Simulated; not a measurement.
Input file for the program: R-CCSD(T)/aug-cc-pV(D+d)Z on CH2O (SMILES C=O) with ghost functions. Files ending in .json are basis or fitting sets from the Basis Set Exchange.

Input:
```yaml
crystal:
  periodic: [false, false, false]
  atoms:
    - {symbol: C, position_ang: [-0.25321808, -0.45479510, 3.93459398]}
    - {symbol: O, position_ang: [0.06094944, 0.09216306, 4.95359850]}
    - {symbol: H, position_ang: [-1.22693388, -0.26839143, 3.44086533]}
    - {symbol: H, position_ang: [0.41113854, -1.17994823, 3.42537333]}
basis:
  gaussian:
    orbitals: aug-cc-pV_D+d_Z.json
    ghost_atoms:
      - {symbol: Si, position_ang: [0.02133810, 0.09222757, 0.17658511]}
      - {symbol: H, position_ang: [-0.65051746, -1.10977309, 0.72361901]}
      - {symbol: H, position_ang: [0.49347010, 0.92815319, 1.30420815]}
      - {symbol: H, position_ang: [-0.93864319, 0.86205424, -0.64424828]}
      - {symbol: H, position_ang: [1.17498436, -0.32248442, -0.65109182]}
magnetization: {spin_polarized: false}
correlation: {method: ccsd_t, electrons: outside_noble_gas}
scf: {lower_state_search: off}
```

The log:

```
Functional definition: HF
[...]
these checks for a lower state are left out or cut short: stability, starts, cluster_reference, orbital_swaps, neighbouring_geometries, increment
integrals: 0.26 GiB planned
1132 factors; integrals over basis functions are off by at most 1.1e-3 eV
mean field: 0.25 GiB planned
mean field evaluation 1: about -3096.9969 eV, gradient 3.1e1 eV
mean field evaluation 2: about -3096.9981 eV, gradient 3.1e1 eV
mean field evaluation 4: about -3098.9621 eV, gradient 2.3e0 eV
mean field evaluation 8: about -3098.9880 eV, gradient 9.7e-4 eV
mean field -3098.98803797 eV, -113.8857098259 hartree, gradient 5.0e-7 eV, S^2 0.000000; 0 other end points of the search recorded, 0 dependent functions left out
2 core orbitals not correlated
reference -3098.98803797 eV, -113.8857098259 hartree; 6, 6 occupied and 124, 124 virtual orbitals, 1132 factors
second order -9.05212861 eV of doubles, -0.00000000 eV of singles
coupled cluster: 0.73 GiB planned
cycle   1  -9.08734153 eV  change   -3.5e-2 eV  update   8.3e-2
cycle   2  -9.36448710 eV  change   -2.8e-1 eV  update   2.6e-2
cycle   3  -9.45124436 eV  change   -8.7e-2 eV  update   1.4e-2
cycle   4  -9.44441230 eV  change    6.8e-3 eV  update   3.4e-3
cycle   5  -9.44453256 eV  change   -1.2e-4 eV  update   1.4e-3
cycle   6  -9.44527365 eV  change   -7.4e-4 eV  update   4.6e-4
cycle   7  -9.44514182 eV  change    1.3e-4 eV  update   1.6e-4
cycle   8  -9.44509149 eV  change    5.0e-5 eV  update   5.4e-5
cycle   9  -9.44509978 eV  change   -8.3e-6 eV  update   2.3e-5
cycle  10  -9.44510457 eV  change   -4.8e-6 eV  update   6.4e-6
perturbative correction -0.32443326 eV, -0.0119227025 hartree
Total energy: -3108.75757580 eV, -114.2447337192 hartree
Checks for a lower state left out: stability, starts, cluster_reference, orbital_swaps, neighbouring_geometries, increment
```

The calculation finished and met its thresholds.

Cost: around 11 core-seconds (rough).
